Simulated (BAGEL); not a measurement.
# MgH2SO (SMILES [OH][Mg][SH]): HF/6-31G(d) (density fitting with qzvpp-jkfit, spherical functions)

Aim: the vertical ionisation energy of MgH2SO at HF/6-31G* (density fitting with qzvpp-jkfit, spherical functions), from 2 runs. 

Program for the calculation: BAGEL 1.2.2.

1 further run of the same task is left out (set aside as unsound or not needed).

**1. The structure to begin with**

MgH2SO: 5 atoms, total charge 0, spin state singlet. SMILES: `[OH][Mg][SH]`. The coordinates come from a PBE0-D4/def2-TZVP relaxation.

Bond lengths: O1–Mg2 1.757 Å, Mg2–S3 2.284 Å, O1–H4 0.947 Å, S3–H5 1.345 Å. Angles: O1–Mg2–S3 178.2°, Mg2–O1–H4 164.9°, Mg2–S3–H5 92.7°.

**2. A single-point energy at HF/6-31G(d) (density fitting with qzvpp-jkfit, spherical functions)**

File job.json:

```json
{ "bagel" : [

{
  "title" : "molecule",
  "basis" : "6-31gs.json",
  "df_basis" : "qzvpp-jkfit",
  "angstrom" : true,
  "geometry" : [
    { "atom" : "O", "xyz" : [   -1.217000,   -1.288800,    0.406900 ] },
    { "atom" : "Mg", "xyz" : [   -0.201300,    0.031600,   -0.150600 ] },
    { "atom" : "S", "xyz" : [    1.077400,    1.793700,   -0.840800 ] },
    { "atom" : "H", "xyz" : [   -1.667400,   -2.115500,    0.509900 ] },
    { "atom" : "H", "xyz" : [    2.058200,    1.505300,    0.033200 ] }
  ]
},
{ "title" : "hf" },
{ "title" : "print", "file" : "orbitals.molden", "orbitals" : true }

]}
```

The basis set 6-31G* is read from a file made from the Basis Set Exchange's data (not shown).

Launch:

```bash
BAGEL_NUM_THREADS=1 BAGEL job.json > job.out
```

The program printed:

```text
* using 1 threads per process

  ===============================================================
  ===============================================================

  *** Geometry ***

  { "atom" : "O", "xyz" : [     -2.299797,     -2.435479,      0.768930 ] },
  { "atom" : "Mg", "xyz" : [     -0.380402,      0.059715,     -0.284593 ] },
  { "atom" : "S", "xyz" : [      2.035991,      3.389602,     -1.588882 ] },
  { "atom" : "H", "xyz" : [     -3.150929,     -3.997716,      0.963571 ] },
  { "atom" : "H", "xyz" : [      3.889434,      2.844605,      0.062739 ] },

  Number of auxiliary basis functions:      353

  Since a DF basis is specified, we compute 2- and 3-index integrals:
    o Being stored without compression. Storage requirement is 0.008 GB

  Number of basis functions:       54
  Number of electrons      :       38

    * METHOD: MOLECULE                             0.10

  *** RHF ***

  === Nuclear Repulsion ===
   108.4370942553

      * DIIS with orbital gradients will be used.

  === RHF iteration (6-31gs.json) ===
      0       -673.00195244          0.02992106           0.02
      1       -673.11633328          0.02194090           0.02
      2       -673.20876102          0.00162988           0.02
      3       -673.20999818          0.00042438           0.02
      4       -673.21011657          0.00012960           0.02
      5       -673.21013267          0.00003719           0.02
      6       -673.21013395          0.00001005           0.02
      7       -673.21013404          0.00000195           0.02
      8       -673.21013404          0.00000048           0.02
      9       -673.21013404          0.00000014           0.02
     10       -673.21013404          0.00000005           0.02
     11       -673.21013404          0.00000002           0.02
     12       -673.21013404          0.00000001           0.02
    * SCF iteration converged.

    * Permanent dipole moment:
           (    0.158135,     0.823713,    -0.304965) a.u.

    * METHOD: HF                                   0.35

    * METHOD: PRINT                                0.01

  ===============================================================
```

Run time: 0.6 s. Hardware: 1 thread of Arm Neoverse V1, shared host.

**3. The doublet cation, same level**

File hf.json:

```json
{ "bagel": [

{
  "title": "molecule",
  "basis": "6-31gs.json",
  "df_basis": "qzvpp-jkfit",
  "angstrom": true,
  "geometry": [
    { "atom": "O", "xyz": [   -1.217000,   -1.288800,    0.406900 ] },
    { "atom": "Mg", "xyz": [   -0.201300,    0.031600,   -0.150600 ] },
    { "atom": "S", "xyz": [    1.077400,    1.793700,   -0.840800 ] },
    { "atom": "H", "xyz": [   -1.667400,   -2.115500,    0.509900 ] },
    { "atom": "H", "xyz": [    2.058200,    1.505300,    0.033200 ] }
  ]
},
{ "title": "uhf", "charge": 1, "nopen": 1 },
{ "title": "print", "file": "orbitals.molden", "orbitals": true }

]}
```

The basis set 6-31G* is read from a file made from the Basis Set Exchange's data (not shown).

Launch:

```bash
BAGEL_NUM_THREADS=1 BAGEL hf.json > hf.out
```

The program printed:

```text
* using 1 threads per process

  ===============================================================
  ===============================================================

  *** Geometry ***

  { "atom" : "O", "xyz" : [     -2.299797,     -2.435479,      0.768930 ] },
  { "atom" : "Mg", "xyz" : [     -0.380402,      0.059715,     -0.284593 ] },
  { "atom" : "S", "xyz" : [      2.035991,      3.389602,     -1.588882 ] },
  { "atom" : "H", "xyz" : [     -3.150929,     -3.997716,      0.963571 ] },
  { "atom" : "H", "xyz" : [      3.889434,      2.844605,      0.062739 ] },

  Number of auxiliary basis functions:      353

  Since a DF basis is specified, we compute 2- and 3-index integrals:
    o Being stored without compression. Storage requirement is 0.008 GB

  Number of basis functions:       54
  Number of electrons      :       38

    * METHOD: MOLECULE                             0.11

  *** Open-shell HF ***

  === Nuclear Repulsion ===
   108.4370942553

      * DIIS with orbital gradients will be used.

  === UHF iteration (6-31gs.json) ===
      0       -672.65368059          0.06305191           0.04
      1       -672.74483573          0.05407923           0.04
      2       -672.81750340          0.04009335           0.04
      3       -672.89857325          0.00254197           0.04
      4       -672.90023650          0.00072148           0.04
      5       -672.90048473          0.00022828           0.04
      6       -672.90052120          0.00006535           0.04
      7       -672.90052867          0.00002293           0.04
      8       -672.90053071          0.00001196           0.04
      9       -672.90053127          0.00000982           0.04
     10       -672.90053169          0.00000761           0.04
     11       -672.90053179          0.00000431           0.04
     12       -672.90053174          0.00000228           0.04
     13       -672.90053181          0.00000143           0.04
     14       -672.90053190          0.00000055           0.04
     15       -672.90053191          0.00000022           0.04
     16       -672.90053191          0.00000010           0.04
     17       -672.90053191          0.00000004           0.04
     18       -672.90053191          0.00000002           0.03
     19       -672.90053191          0.00000002           0.03
     20       -672.90053191          0.00000001           0.04
     21       -672.90053191          0.00000001           0.04
    * SCF iteration converged.

    * S^2 (UHF) is 0.7594

    * Permanent dipole moment:
           (   -1.342041,    -1.065074,     0.361052) a.u.

    * METHOD: UHF                                  0.90

    * METHOD: PRINT                                0.01

  ===============================================================
```

It took 1.1 s on 1 thread of Arm Neoverse V1, shared host.

**4. Results**

Level: HF/6-31G* (density fitting with qzvpp-jkfit, spherical functions).

| quantity | value |
| --- | --- |
| singlet MgH2SO: total energy | -673.21013 Eh |
| singlet MgH2SO: dipole moment | 2.27 D |
| singlet MgH2SO: HOMO energy | -9.73 eV |
| singlet MgH2SO: LUMO energy | 1.22 eV |
| singlet MgH2SO: HOMO–LUMO gap | 10.95 eV |
| doublet cation: total energy | -672.90053 Eh |
| doublet cation: ⟨S²⟩ | 0.759 |
| vertical ionisation energy (to the doublet cation) | 8.425 eV |

What this shows: The vertical ionisation energy comes to 8.42 eV (813 kJ/mol). The negative HOMO energy of the first species, 9.73 eV, lies 1.30 eV above that difference.
